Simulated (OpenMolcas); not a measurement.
## Worked example: vertical ionisation energy of C3H4F2 (SMILES C/C(F)=C\F)

C3H4F2 has 9 atoms, charge 0, and is taken as a singlet. SMILES: `C/C(F)=C\F`. The shape is that of a PBE0-D4/def2-TZVP optimisation.

Both states at this one shape; open shells run unrestricted unless said. 1 Eh = 27.2114 eV.

```tsv
level	program	singlet C3H4F2 (Eh)	doublet [C3H4F2]+ (Eh)	HOMO of the first (eV)
SVWN5/6-31G* (spherical functions)	OpenMolcas	-314.005109	-313.664355	-5.46
r2SCAN/6-31G* (spherical functions)	OpenMolcas	-316.205202	-315.868203	-5.67
B3LYP/6-31G* (Cartesian functions)	OpenMolcas	-316.367340	-316.025188	-6.49
```

Task: Work out the vertical ionisation energy at each level.

Result: 
1. SVWN5/6-31G* (spherical functions): -313.664355 − (-314.005109) = 0.340754 Eh = 9.27 eV; −ε(HOMO) = 5.46 eV.
2. r2SCAN/6-31G* (spherical functions): -315.868203 − (-316.205202) = 0.336999 Eh = 9.17 eV; −ε(HOMO) = 5.67 eV.
3. B3LYP/6-31G* (Cartesian functions): -316.025188 − (-316.367340) = 0.342152 Eh = 9.31 eV; −ε(HOMO) = 6.49 eV.

No measured value is set beside it here; the levels span 9.17 to 9.31 eV. In semi-local functionals −ε(HOMO) lies far under the ionisation energy, a result of self-interaction, while the difference of totals does much better.

Timing: 6 timed runs behind this (inputs of 9 atoms) needed 22 to 80 s of wall time each (median 39 s), on one thread of Arm Neoverse V2. Launch command of the longest: `pymolcas test.inp > test.log`. The hosts were shared with other jobs, which can slow a run.
